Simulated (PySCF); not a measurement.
Gas-phase reaction: t-C2H2Cl2 + 2 CH2Cl2 = 2 CH3CCl3

Method: PySCF energies plus ideal-gas RRHO corrections (1 bar). † marks an energy on the PBE0/def2-TZVP geometry and frequencies. All species are closed-shell singlets.

ωB97M-V/def2-TZVP† gives ΔH°(298 K) = -105 kJ.

Problem. What do ωB97X-V/def2-TZVP†, PBE/def2-TZVP†, PBE0/def2-QZVP† give?

Solution. ωB97X-V/def2-TZVP†: -106 kJ; PBE/def2-TZVP†: -81 kJ; PBE0/def2-QZVP†: -86 kJ. For scale, ΔH°(298 K) is -105 kJ at this level, -106 kJ at ωB97X-V/def2-TZVP†, and runs from -157 to -39 kJ over the 20 levels computed.
